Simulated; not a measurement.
Input file:

```yaml
crystal:
  periodic: [false, false, false]
  atoms:
    - {symbol: O, position_ang: [0.000000, 0.000000, 0.000000]}
    - {symbol: C, position_ang: [0.000000, 0.000000, 1.123387]}
basis:
  gaussian: {orbitals: 6-31G}
total_charge: 1
magnetization: {spin_polarized: false, initial_magnetization: 1}
correlation: {method: mp2, electrons: outside_noble_gas}
output: {forces: true}
```

```sh
$ dft run in.yaml --threads 1 --pin off --events-out ev --progress --plain --max-ram 2176MiB
```

(1) Roughly how long does this take on 1 thread of Intel Xeon Platinum 8488C, shared host, and how much host memory?

```
202 factors; integrals over basis functions are off by at most 2.1e-4 eV
mean field evaluation 1: about -3043.9051 eV, gradient 6.1e1 eV
mean field evaluation 2: about -3043.9290 eV, gradient 6.1e1 eV
mean field evaluation 4: about -3051.8501 eV, gradient 1.1e1 eV
mean field evaluation 8: about -3052.3733 eV, gradient 3.6e-1 eV
mean field evaluation 16: about -3046.7519 eV, gradient 3.7e1 eV
mean field evaluation 32: about -3051.8274 eV, gradient 1.1e1 eV
a density is far from that of the atoms, so the factors are made again for it
223 factors; integrals over basis functions are off by at most 4.4e-5 eV
mean field evaluation 64: about -3050.2473 eV, gradient 7.8e-4 eV
mean field -3052.37456584 eV, -112.1726963210 hartree, gradient 5.0e-6 eV, S^2 0.750000; 3 other end points of the search recorded, 0 dependent functions left out
mean field evaluation 96: about -3052.8808 eV, gradient 9.9e-5 eV
2 core orbitals not correlated: weight in the atoms' cores, before any rotation towards them, 1.000 or more for the frozen orbitals, at most 0.000 for the correlated occupied ones
reference -3052.37456584 eV, -112.1726963210 hartree; 5, 4 occupied and 11, 12 virtual orbitals, 223 factors
second order -6.03482063 eV of doubles, -0.05033684 eV of singles
the calculation of the forces begins
Total energy: -3058.45972332 eV, -112.3963217334 hartree
Atom 0 at     0.000000     0.000000     0.000000 Å, force     0.000000     0.000000    -5.094148 eV/Å
Atom 1 at     0.000000     0.000000     1.123387 Å, force    -0.000000    -0.000000     5.094148 eV/Å
Dipole moment:     0.000000    -0.000000     0.533480 e Å
```

Forces (eV/Å):
```
O    0.000  0.000 -5.094
C    0.000  0.000  5.094
```

Results:

(1) 0.21 s wall and 0.09 GiB.
